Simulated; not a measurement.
Reaction: C2H5N (N-methylmethanimine, SMILES N(C)=C) → C2H5N (SMILES C1CN1)
Each species at its own B3LYP-D3(BJ)/def2-TZVP minimum.

Wanted: isomerisation energy (enthalpy at 298 K, B3LYP-D3(BJ) rigid-rotor harmonic-oscillator terms), in kcal/mol. Radicals and triplets start from unrestricted determinants; spin-orbit coupling is neglected. CBS(X,Y): correlation extrapolated as X^-3, Hartree-Fock from the larger set (Q,5: extrapolated as (X+1)exp(-9√X)). A bracket is a step between two methods taken in the basis named. The functionals are non-relativistic, so their misses hold any scalar relativity. Double hybrids freeze cores in their MP2 part. '+ core + X2C': CCSD(T) terms for core correlation (cc-pwCVTZ) and scalar relativity (cc-pVTZ-DK).

CCSD(T)/CBS(cc-pVQZ,cc-pV5Z) + [CCSDT(Q) - CCSD(T)]/cc-pVDZ + core + X2C gives 11.1 kcal/mol.

Problem. What does PBE/def2-TZVPD give here, and how do the other levels compare?

Solution. PBE gives 9.6 kcal/mol, 1.5 kcal/mol below it. Differences of the others: r2SCAN/def2-TZVPD -1.3; B3LYP/def2-TZVPD 2.4; wB97M-V/def2-TZVPD -0.9; B2PLYP/def2-TZVPD 1.7; CCSD(T)/CBS(cc-pVQZ,cc-pV5Z) + core + X2C -0.2 kcal/mol. Nearer than PBE: r2SCAN/def2-TZVPD, wB97M-V/def2-TZVPD, CCSD(T)/CBS(cc-pVQZ,cc-pV5Z) + core + X2C.
